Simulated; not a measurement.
Two isomers of C3H5FO: A = `C/C=C(\O)F`, B = `C=C(F)OC`.

Computed with an electronic-structure code on PBE0-D4/def2-TZVP structures; ΔE is electronic, products minus reactants. CCSD(T)/CBS adds triple-zeta CCSD(T) − MP2 to the extrapolated MP2 energy (def2 sets, frozen cores). DFT in def2-TZVPP. B3LYP here is the variant with VWN-RPA as its local correlation; programs differ in this. Each species was taken in one conformer, which may not be the lowest.

A:

Z-matrix (Å, degrees):
```
C
C 1 1.490
H 1 1.094 2 111.4
H 1 1.094 2 111.1 3 119.2
H 1 1.090 2 111.3 3 -120.4
C 2 1.321 1 123.8 3 116.4
H 2 1.083 1 119.9 3 -62.7
F 6 1.341 2 121.9 1 178.8
O 6 1.339 2 126.5 1 -2.6
H 9 0.963 6 108.7 2 163.0
```

B:

```xyz
10

C     0.2554    1.8798    0.1775
C    -0.0295    0.6167    0.4409
F     0.3229    0.0504    1.6025
O    -0.7173   -0.2016   -0.3479
C    -0.2210   -1.5307   -0.4696
H    -0.0169    2.2964   -0.7796
H     0.7304    2.4951    0.9260
H    -0.8642   -2.0225   -1.1960
H    -0.2692   -2.0602    0.4828
H     0.8095   -1.5233   -0.8365
```

Task: Which is lower in electronic energy at CCSD(T)/CBS, and by how much? (Estimate.)

Result: The calculation gave: A, by 12.6 kcal/mol.

Task: Give E(B) − E(A) in kcal/mol with B3LYP-D4, BLYP-D4, B2PLYP, ωB97M-V, B3LYP, LDA (SPW92), r2SCAN-D4. (Best estimate.)

Result: The calculation gave: B3LYP-D4 11.2, BLYP-D4 10.7, B2PLYP 11.6, ωB97M-V 12.1, B3LYP 11.1, LDA (SPW92) 13.5, r2SCAN-D4 12.0. None reverses the order clearly.

Task: Does the order hold for the free energy at 298.15 K (harmonic terms from PBE0-D4)? (Best estimate.)

Result: the program gave: Yes: G(B) − G(A) = +12.8 kcal/mol, for one conformer each.

Largest T1 diagnostic: 0.012.

Leaving LDA and LC-ωPBE aside and taking each functional with its dispersion term where it has one, the values, not all of them listed here, spread over 2.5 kcal/mol, from BLYP-D4 to PBE-QIDH. LDA lies +1.0 kcal/mol from PBE without D4. In def2-TZVPP, CCSD(T) changes the Hartree–Fock value by +2.0 kcal/mol (the triples alone add −0.0 kcal/mol) and MP2 changes it by +3.2 kcal/mol.

Wall times of runs on species here (10 atoms): BLYP-D4/def2-TZVPP single point (2 runs), 0.9 to 1.5 s each; PBE0-D4/def2-TZVPP single point (2 runs), 1.1 to 1.9 s each; r2SCAN-D4/def2-TZVPP single point (2 runs), 1.6 to 2.9 s each; B97M-V/def2-TZVPP single point (2 runs), 2.8 to 4.7 s each; PBE0-D4/def2-TZVP relaxation (2 runs), 26 to 55 s each; PBE0-D4/def2-TZVP vibrational analysis (2 runs), 53 to 99 s each. They ran on 4 threads of Intel Xeon 6975P-C or Intel Xeon Platinum 8259CL. The hosts were shared, and the program was a development build.
